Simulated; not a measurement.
**C5H7N: ranking of conformers from a Python script**

The task is a ranking of conformers, for C5H7N. SMILES: C=CC(C)C#N.

Program: the Python package of the program. Level of theory: PBE/cc-pVDZ. These are calculated values, not measurements.

## Step 1: The structure

The script builds its own geometries from the SMILES C=CC(C)C#N.

No structure file is read: the coordinates are typed or built in the script.

## Step 2: The script

Contents of conformers.py:

```python
"""Rank force-field conformers of C5H7N by single points."""

import dft as az
from rdkit import Chem
from rdkit.Chem import AllChem

BASIS_SET = "cc-pVDZ"
FUNCTIONAL = "pbe"


def main() -> None:
    rd = Chem.AddHs(Chem.MolFromSmiles("C=CC(C)C#N"))
    ids = list(AllChem.EmbedMultipleConfs(rd, numConfs=20, randomSeed=889, pruneRmsThresh=0.4))
    field = [energy for _, energy in AllChem.MMFFOptimizeMoleculeConfs(rd)]
    distinct = {round(e, 2): i for i, e in zip(ids, field)}
    chosen = sorted(distinct.items())[:3]
    found = []
    for force_field, index in chosen:
        mol = az.Crystal.molecule()
        for atom, xyz in zip(rd.GetAtoms(), rd.GetConformer(index).GetPositions()):
            mol = mol.atom(atom.GetSymbol(), xyz.round(5).tolist())
        model = (
            mol.calculation()
            .basis(gaussian=BASIS_SET)
            .functional(FUNCTIONAL)
            .accuracy("high")
        )
        found.append(model.run(threads=1, backend="cpu").report["free_energy_ev"])
    print("conformer   MMFF (kcal/mol)   this level (kcal/mol)")
    for (force_field, index), e in zip(chosen, found):
        print(f"{index:9d} {force_field - chosen[0][0]:17.2f} {23.060548 * (e - min(found)):17.3f}")


if __name__ == "__main__":
    main()
```

## Step 3: The input behind the calls

The package turns the script's settings into the engine's input (first run):

```yaml
crystal:
  periodic: [false, false, false]
  atoms:
    - { symbol: C, position_ang: [2.09352, 0.08274, 0.32535] }
    - { symbol: C, position_ang: [0.9485, -0.27306, -0.274] }
    - { symbol: C, position_ang: [-0.38358, 0.40385, -0.04554] }
    - { symbol: C, position_ang: [-1.37333, -0.57382, 0.5859] }
    - { symbol: C, position_ang: [-0.91463, 0.91473, -1.32563] }
    - { symbol: "N", position_ang: [-1.34467, 1.31494, -2.32746] }
    - { symbol: H, position_ang: [3.01825, -0.44666, 0.11216] }
    - { symbol: H, position_ang: [2.14358, 0.90414, 1.03398] }
    - { symbol: H, position_ang: [0.96647, -1.10524, -0.9777] }
    - { symbol: H, position_ang: [-0.25663, 1.25143, 0.6399] }
    - { symbol: H, position_ang: [-1.56051, -1.43829, -0.06256] }
    - { symbol: H, position_ang: [-2.33818, -0.08731, 0.77005] }
    - { symbol: H, position_ang: [-0.99881, -0.94744, 1.54555] }
accuracy: high
basis:
  gaussian:
    orbitals: cc-pVDZ
hamiltonian:
  xc: pbe
```

## Step 4: Running it

Launch:

```
> python conformers.py
```

Log:

```text
conformer   MMFF (kcal/mol)   this level (kcal/mol)
        3              0.00             0.093
        0              0.30             0.633
        4              1.70             0.000
```

It took 38 s on 1 thread of Arm Neoverse V2, shared host; peak memory 0.54 GiB.

## Step 5: What changed from run to run

The engine's inputs for the other runs:

Run 2, against run 1:

```diff
@@ -4,13 +4,13 @@
-    - { symbol: C, position_ang: [2.09352, 0.08274, 0.32535] }
-    - { symbol: C, position_ang: [0.9485, -0.27306, -0.274] }
-    - { symbol: C, position_ang: [-0.38358, 0.40385, -0.04554] }
-    - { symbol: C, position_ang: [-1.37333, -0.57382, 0.5859] }
-    - { symbol: C, position_ang: [-0.91463, 0.91473, -1.32563] }
-    - { symbol: "N", position_ang: [-1.34467, 1.31494, -2.32746] }
-    - { symbol: H, position_ang: [3.01825, -0.44666, 0.11216] }
-    - { symbol: H, position_ang: [2.14358, 0.90414, 1.03398] }
-    - { symbol: H, position_ang: [0.96647, -1.10524, -0.9777] }
-    - { symbol: H, position_ang: [-0.25663, 1.25143, 0.6399] }
-    - { symbol: H, position_ang: [-1.56051, -1.43829, -0.06256] }
-    - { symbol: H, position_ang: [-2.33818, -0.08731, 0.77005] }
-    - { symbol: H, position_ang: [-0.99881, -0.94744, 1.54555] }
+    - { symbol: C, position_ang: [-1.81772, -0.58465, 0.24828] }
+    - { symbol: C, position_ang: [-0.9842, -0.01637, -0.63511] }
+    - { symbol: C, position_ang: [0.51798, 0.15434, -0.51939] }
+    - { symbol: C, position_ang: [1.1506, -0.44184, 0.73992] }
+    - { symbol: C, position_ang: [0.85758, 1.59081, -0.61578] }
+    - { symbol: "N", position_ang: [1.13631, 2.71502, -0.70095] }
+    - { symbol: H, position_ang: [-1.4834, -0.99804, 1.19419] }
+    - { symbol: H, position_ang: [-2.88287, -0.64394, 0.03914] }
+    - { symbol: H, position_ang: [-1.42206, 0.36887, -1.55761] }
+    - { symbol: H, position_ang: [0.96196, -0.35822, -1.38283] }
+    - { symbol: H, position_ang: [0.7747, 0.03874, 1.65092] }
+    - { symbol: H, position_ang: [2.23874, -0.30781, 0.72788] }
+    - { symbol: H, position_ang: [0.95237, -1.51691, 0.81134] }
```

Run 3, against run 1:

```diff
@@ -4,13 +4,13 @@
-    - { symbol: C, position_ang: [2.09352, 0.08274, 0.32535] }
-    - { symbol: C, position_ang: [0.9485, -0.27306, -0.274] }
-    - { symbol: C, position_ang: [-0.38358, 0.40385, -0.04554] }
-    - { symbol: C, position_ang: [-1.37333, -0.57382, 0.5859] }
-    - { symbol: C, position_ang: [-0.91463, 0.91473, -1.32563] }
-    - { symbol: "N", position_ang: [-1.34467, 1.31494, -2.32746] }
-    - { symbol: H, position_ang: [3.01825, -0.44666, 0.11216] }
-    - { symbol: H, position_ang: [2.14358, 0.90414, 1.03398] }
-    - { symbol: H, position_ang: [0.96647, -1.10524, -0.9777] }
-    - { symbol: H, position_ang: [-0.25663, 1.25143, 0.6399] }
-    - { symbol: H, position_ang: [-1.56051, -1.43829, -0.06256] }
-    - { symbol: H, position_ang: [-2.33818, -0.08731, 0.77005] }
-    - { symbol: H, position_ang: [-0.99881, -0.94744, 1.54555] }
+    - { symbol: C, position_ang: [1.82559, -0.71122, -0.55241] }
+    - { symbol: C, position_ang: [0.9105, 0.26922, -0.53551] }
+    - { symbol: C, position_ang: [-0.23846, 0.46454, 0.43476] }
+    - { symbol: C, position_ang: [-1.57159, 0.36376, -0.30701] }
+    - { symbol: C, position_ang: [-0.22503, -0.47261, 1.57662] }
+    - { symbol: "N", position_ang: [-0.22731, -1.20214, 2.48055] }
+    - { symbol: H, position_ang: [2.60517, -0.72547, -1.30967] }
+    - { symbol: H, position_ang: [1.83597, -1.52318, 0.16967] }
+    - { symbol: H, position_ang: [0.99189, 1.03834, -1.30408] }
+    - { symbol: H, position_ang: [-0.1493, 1.48198, 0.83707] }
+    - { symbol: H, position_ang: [-1.62421, 1.08908, -1.1268] }
+    - { symbol: H, position_ang: [-1.72183, -0.63614, -0.73172] }
+    - { symbol: H, position_ang: [-2.4114, 0.56385, 0.36853] }
```

## Step 6: The runs side by side

The 3 runs, in the order started:

```csv
run,energy from run 3 (eV),SCF cycles,CPU time (s)
1,0.0040,24,12
2,0.0274,24,13
3,0.0000,24,12
```

## Step 7: Summary of results

| quantity | value |
| --- | --- |
| runs compared | 3 |
| lowest | run 3 |
| next above it by | 0.004 eV |

The structures are force-field minima, not relaxed at this level. Of those tried, run 3 is lowest; run 1 lies 0.004 eV above it, too close to rank at these settings. The conformers keep their force-field geometries.
